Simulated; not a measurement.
Candidate structures of ZnS, relaxed level by level: ZnS (P6₃mc, No. 186, 40 atoms in the cell; start mp-561286; long-period stacking polytype); ZnS (model structure, started from the BN type, Pm-3n, No. 223, 12 atoms in the cell); ZnS (model structure, started from the BeO type, P4₂/mnm, No. 136, 8 atoms in the cell); zinc-blende ZnS. Levels: LDA (PAW), PBE (PAW), PBEsol (plane waves, PAW), r²SCAN+rVV10 (PAW).

**Question.** Which structure has the lowest energy at each level, and how far above it lie the others?

**Answer.** At all four levels, zinc-blende ZnS and the long-period stacking polytype (P6₃mc, start mp-561286) are lowest, within 10 meV/atom of each other and too close to call. Energies above the lowest of these candidates, meV/atom:

| structure | LDA | PBE | PBEsol | r²SCAN+rVV10 |
|---|---|---|---|---|
| zinc-blende ZnS | 0 | 0 | 0 | 0 |
| ZnS (P6₃mc, No. 186, 40 atoms in the cell; start mp-561286; long-period stacking polytype) | 0 | 0 | 0 | 0 |
| ZnS (model structure, started from the BeO type, P4₂/mnm, No. 136, 8 atoms in the cell) | 59 | 41 | 51 | 59 |
| ZnS (model structure, started from the BN type, Pm-3n, No. 223, 12 atoms in the cell) | 159 | 105 | 133 | 178 |

Static-lattice energies; unlike cells have unlike k meshes, which leaves some meV/atom of uncertainty, and other structures than these can lie lower.

Note: the relaxation could not lower the start's symmetry, so the cell can be a saddle point above a distorted one.

A model structure was made by putting elements into a prototype or built by hand; it is no filed structure, need not be a known phase, and can be a saddle point held by its symmetry.

A start named mp-… is a Materials Project structure, which need not be a measured phase.
